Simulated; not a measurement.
A made-up structure of C$_{2}$H$_{4}$OS, closed shell:

```json
{"atom": "O1", "x (Å)": "-1.8335", "y (Å)": "-0.6817", "z (Å)": "0.1490"}
{"atom": "C2", "x (Å)": "-0.8052", "y (Å)": "-0.2656", "z (Å)": "0.6055"}
{"atom": "C3", "x (Å)": "0.1435", "y (Å)": "0.6184", "z (Å)": "-0.1499"}
{"atom": "S4", "x (Å)": "1.6839", "y (Å)": "-0.2960", "z (Å)": "-0.4211"}
{"atom": "H5", "x (Å)": "-0.4630", "y (Å)": "-0.5502", "z (Å)": "1.6220"}
{"atom": "H6", "x (Å)": "-2.4467", "y (Å)": "-1.2262", "z (Å)": "-0.3690"}
{"atom": "H7", "x (Å)": "0.4281", "y (Å)": "1.4782", "z (Å)": "0.4623"}
{"atom": "H8", "x (Å)": "1.1440", "y (Å)": "-1.2620", "z (Å)": "-1.1822"}
```

It is relaxed with PBE-D4/def2-SVP and then PBE0-D4/def2-TZVP. Atoms count as bonded within 1.22 times the sum of their covalent radii (H–H: 0.88 Å). The end point is not checked to be a true minimum.

Problem. Does its bonding change? (Judge from chemistry; the calculation decides.)

Solution. Computed: No: no bond forms or breaks.

Where it ends: The first stage lowers the energy by 4.60 eV in 18 steps. It ends as C₂H₄OS (OC=CS):
O1  (-2.131, -0.496, 0.652)
C2  (-0.794, -0.637, 0.623)
C3  (0.059, 0.075, -0.113)
S4  (1.791, -0.119, 0.090)
H5  (-0.455, -1.417, 1.295)
H6  (-2.395, 0.213, 0.055)
H7  (-0.296, 0.860, -0.776)
H8  (2.072, -0.663, -1.109)
(Å)

For scale, one of the runs: PBE0-D4/def2-TZVP relaxation, 154 basis functions, launched by `dft run in.yaml --threads 2 --pin off --events-out ev --progress --plain --max-ram 4352MiB`. Hardware: 2 CPU threads of an Arm Neoverse V2, shared host. Wall time about 22 s.
